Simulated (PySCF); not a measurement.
Molecule: SMILES Cc1ccco1, C$_{5}$H$_{6}$O.

Numbering as in the mapped SMILES `[CH3:1][c:2]1[cH:3][cH:4][cH:5][o:6]1`; H(Xn) means a hydrogen on atom n.

Geometry PBE0-D3(BJ)/def2-SVP throughout; GIAO in PySCF, gas phase, one conformer, non-relativistic; equivalent atoms averaged; functional PBE0.

For orientation, aug-cc-pVDZ gives these absolute shieldings σ: C2 46.1, C5 58.0, C3 90.3, C1 180.3, O6 50.6, H(C5) 23.88, H(C4) 24.94, H(C3) 25.23, H(C1) 29.04 ppm.

A run gave: C2 24.0, C5 36.2, C3 70.1, C1 168.8, O6 20.1, H(C5) 23.96, H(C4) 24.98, H(C3) 25.25, H(C1) 29.07 ppm (absolute shieldings σ).

Q: Which basis set was used in that run?
A. 6-31G
B. pcSseg-1
C. IGLO-III
D. STO-3G

A: C. C2 tells them apart best: IGLO-III gives 24.0, STO-3G gives 113.2, 6-31G gives 53.2, pcSseg-1 gives 29.5 ppm.

Cost: 5 timed runs behind this (inputs of 12 atoms) took 4.3 to 27 s of wall time each (median 10 s), on one thread of Arm Neoverse V1 (where recorded). Some hosts were shared with other jobs.
